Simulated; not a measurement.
Input:

Input:
```yaml
crystal:
  periodic: [false, false, false]
  atoms:
    - {symbol: Na, position_ang: [-0.00000000, -0.00000000, -1.70764300]}
    - {symbol: Cl, position_ang: [0.00000000, 0.00000000, 1.10494547]}
basis:
  gaussian:
    orbitals: def2-TZVPD
hamiltonian:
  xc: {name: SVWN5}
total_charge: 1
magnetization: {spin_polarized: true, initial_magnetization: 1}
output: {forces: true}
```

Problem. Predict the final energy.

Solution. -619.89972 Eh (SVWN5/def2-TZVPD). The basis has 81 functions.
